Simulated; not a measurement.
## Other spins and charges of H$_{2}$As–SeH, triplet at one geometry

Geometry (PBE0/def2-TZVP stationary point for this spin, not checked as a minimum):

```yaml
atoms:
  - { symbol: As, position_ang: [0.0000, 0.0337, 1.3428] }
  - { symbol: Se, position_ang: [0.0000, -0.0362, -1.3132] }
  - { symbol: H, position_ang: [0.0000, 0.3655, 2.8637] }
  - { symbol: H, position_ang: [0.0000, -1.4684, 1.5238] }
  - { symbol: H, position_ang: [0.0000, 1.4315, -1.3328] }
```

Basis cc-pVDZ. Only valence electrons are correlated (noble-gas cores and the filled d shells of p-block atoms frozen). R marks a restricted (for open shells ROHF) determinant, U an unrestricted one. Active spaces: valence = (14e, 11o) chosen from the atoms' valence shells. No spin–orbit coupling is included, and no scalar relativity.

Gaps are energies of the second state less the first, at fixed atoms, for a selection of the levels run; each method lands on the state that its own search finds for that charge and spin.

For open shells CISD is restricted-active-space CI with the open shells as a complete middle space.

Removing an electron, to the quartet: 8.573 eV at UCCSDT(Q).

```csv
level,gap (eV),error (meV)
UMP2,8.532,-41
CISD,8.405,-168
UCCSDT,8.568,-5
CASSCF (valence space),7.917,-656
MRCISD (valence space),8.472,-101
MRCISD+Q (valence space),8.559,-14
PBE,8.995,422
B3LYP,9.039,466
wB97M-V,8.915,342
B2PLYP,8.815,242
```

In so small a basis the reference is far from its limit while semilocal and hybrid functionals are nearer theirs (RPA and double hybrids share part of the reference's basis error), so the functionals' errors here hold much of the reference's basis and frozen-core error, which can add to them or hide them.

Full CI isn't at hand for all of this; UCCSDT(Q) serves as the reference, and is uncertain by the last step of the cluster series or more. The frozen core follows each run's orbitals, which can shift R against U totals by a few meV for light atoms and by up to 0.1 eV past Ca.

Run times: 123 timed runs behind this (inputs of 5 atoms; 3 unconverged or failed) lasted 4.9 s to 8 min of wall time each (median 30 s), on one thread of Intel Xeon at 2.5 GHz. Of these: B3LYP/cc-pVDZ (7 runs), 8 to 43 s each; B2PLYP/cc-pVDZ (7 runs), 9.5 to 66 s each; PBE0/cc-pVDZ (8 runs), 8.5 to 48 s each; CCSD(T)/cc-pVDZ (12 runs), 16 s to 1.9 min each; B97M-V/cc-pVDZ (4 runs), 17 s to 1.9 min each; CCSDT(Q)/cc-pVDZ (14 runs), 95 s to 8 min each. Launch command: `dft run in.yaml --threads 1 --pin off --events-out ev --progress --plain --max-ram 2393MiB`. This isn't a like-for-like benchmark. The hosts were shared, and the program was a development build.
